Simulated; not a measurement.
Members of the series CXY, Y = methyl; each row names its spin state. Isolated molecules, 0 K electronic values unless said otherwise. One relaxed conformer stands for each flexible species; it need not be the lowest. Strings in code marks are SMILES.

Quantity: adiabatic spin-state energy, in kcal/mol. The DFT solution of `C=C[C]C` and `C#C[C]C` is unstable or spin-contaminated; the geometry comes from it. The restricted reference of `B[C]C`, `C#C[C]C` and `C=C[C]C` is unstable towards unrestricted orbitals.

Level 1: frozen-core SC-NEVPT2@CASSCF(6e,6o)/cc-pVTZ // B3LYP-D3(BJ)/def2-TZVP
Level 2: B3LYP/cc-pVTZ // B3LYP-D3(BJ)/def2-TZVP
Level 3: PBE/cc-pVTZ // B3LYP-D3(BJ)/def2-TZVP
Level 4: r2SCAN/cc-pVTZ // B3LYP-D3(BJ)/def2-TZVP

```csv
species,level 1,level 2,level 3,level 4
`C=C[C]C`: multiplicity 3 minus multiplicity 1,-9.28,-8.93,-8.45,-15.2
`B[C]C`: multiplicity 3 minus multiplicity 1,16.4,15.6,17.7,11.6
`C#C[C]C`: multiplicity 3 minus multiplicity 1,-12.8,-11.2,-12.2,-17.8
```
